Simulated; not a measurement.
**Loss of H2: C4H9NO → C4H7NO + H2**

Species: C4H9NO (isobutyramide) `CC(C)C(N)=O`, singlet; C4H7NO (methacrylamide) `C=C(C)C(N)=O`, singlet; H2 (hydrogen), singlet. 

Shapes, held fixed at every level: PBE0-D4/def2-TZVP. Flexible molecules stand in one conformer, not always the lowest. Programs: an electronic-structure code. The zero-point and thermal change to 298 K, harmonic and unscaled (PBE0-D4/def2-TZVP), is -28.0 kJ/mol.

```json
{"level": "HF/def2-SVP", "kind": "Hartree–Fock", "ΔH(298 K) (kJ/mol)": "+130.8", "less CCSD(T)/CBS estimate": "+8.9"}
{"level": "PBE-D4/def2-TZVPP", "kind": "GGA", "ΔH(298 K) (kJ/mol)": "+118.6", "less CCSD(T)/CBS estimate": "-3.3"}
{"level": "r2SCAN-D4/def2-TZVPP", "kind": "meta-GGA", "ΔH(298 K) (kJ/mol)": "+122.4", "less CCSD(T)/CBS estimate": "+0.5"}
{"level": "BHLYP-D4/def2-TZVPP", "kind": "global hybrid", "ΔH(298 K) (kJ/mol)": "+128.4", "less CCSD(T)/CBS estimate": "+6.5"}
{"level": "PBE0-D4/def2-TZVPP", "kind": "global hybrid", "ΔH(298 K) (kJ/mol)": "+134.0", "less CCSD(T)/CBS estimate": "+12.1"}
{"level": "r2SCAN0-D4/def2-TZVPP", "kind": "global hybrid", "ΔH(298 K) (kJ/mol)": "+134.7", "less CCSD(T)/CBS estimate": "+12.8"}
{"level": "B2PLYP/def2-TZVPP", "kind": "double hybrid", "ΔH(298 K) (kJ/mol)": "+115.0", "less CCSD(T)/CBS estimate": "-6.9"}
{"level": "CCSD(T)/CBS estimate", "kind": "coupled cluster or CI", "ΔH(298 K) (kJ/mol)": "+121.9", "less CCSD(T)/CBS estimate": "0.0"}
```

The highest level, CCSD(T)/CBS estimate, gives ΔH(298 K) = +121.9 kJ/mol; the levels span +115.0 to +134.7. The column of differences is taken from that level and isn't an error. No measured value is set beside it here. The CBS estimate extrapolates MP2 from def2-TZVPP and def2-QZVPP and adds CCSD(T) − MP2 in the triple-zeta set, cores frozen; for H2 it overshoots the exact energy by about 1 mEh.

Time and hardware: 24 of the runs behind this (inputs of 2 to 15 atoms) took 0.05 s to 3.6 min of wall time each (median 2.4 s), on 2 to 4 threads of AMD EPYC 7R13 or Arm Neoverse V1 (where recorded), plus one NVIDIA H100 GPU for 8 of the runs. Some hosts and some GPUs were shared, and the program was a development build.
